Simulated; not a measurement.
Input file for the program: R-PBE0/def2-TZVPPD on CH4O (SMILES CO). Files ending in .json are basis or fitting sets from the Basis Set Exchange.

Input:
```yaml
crystal:
  periodic: [false, false, false]
  atoms:
    - {symbol: C, position_ang: [0.03100115, -0.71341523, 4.01091366]}
    - {symbol: O, position_ang: [-0.47167479, 0.49099618, 3.45681488]}
    - {symbol: H, position_ang: [-0.11684614, -1.57076571, 3.34352628]}
    - {symbol: H, position_ang: [-0.52282278, -0.89894889, 4.93063914]}
    - {symbol: H, position_ang: [1.09642959, -0.64284776, 4.25962398]}
    - {symbol: H, position_ang: [-0.01587809, 0.65618760, 2.62401762]}
basis:
  gaussian:
    orbitals: def2-TZVPPD.json
hamiltonian:
  xc: {name: PBE0}
scf: {lower_state_search: off}
```

The head of its log:

```
WARN dft: RAYON_NUM_THREADS=1 ignored (pool sized by the plan → 1); use --threads N
Functional definition: PBE0
these checks for a lower state are left out or cut short: stability, starts, cluster_reference, orbital_swaps, neighbouring_geometries, increment
integrals: 0.03 GiB planned
594 factors; their error is unknown
mean field: 0.42 GiB planned
mean field evaluation 1: about -3142.3354 eV, gradient 4.8e1 eV
mean field evaluation 2: about -3138.2961 eV, gradient 6.8e1 eV
```

Problem. Give the final energy of this run.

Solution. -115.6415 hartree.
